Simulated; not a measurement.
Results of HSE06+SOC (plane waves, PAW) for antifluorite Na₂Se.

Settings: plane-wave cutoff 460 eV, 6×6×6 k mesh, Fermi–Dirac smearing 0.01 eV, PAW data made under PBE.

Cell (measured lattice):

```
CELL_PARAMETERS angstrom
      0.00000     3.41160     3.41160
      3.41160     0.00000     3.41160
      3.41160     3.41160     0.00000
ATOMIC_POSITIONS crystal
  Na 0.25000 0.25000 0.25000
  Na 0.75000 0.75000 0.75000
  Se 0.00000 0.00000 0.00000
```

Predict the band gap.


- band gap: 2.82 eV (on the SCF k mesh) (direct)

Note: cell and atoms aren't relaxed at this level (pressure -0.2 GPa).

The computed numbers hold no vibrational or temperature effects.
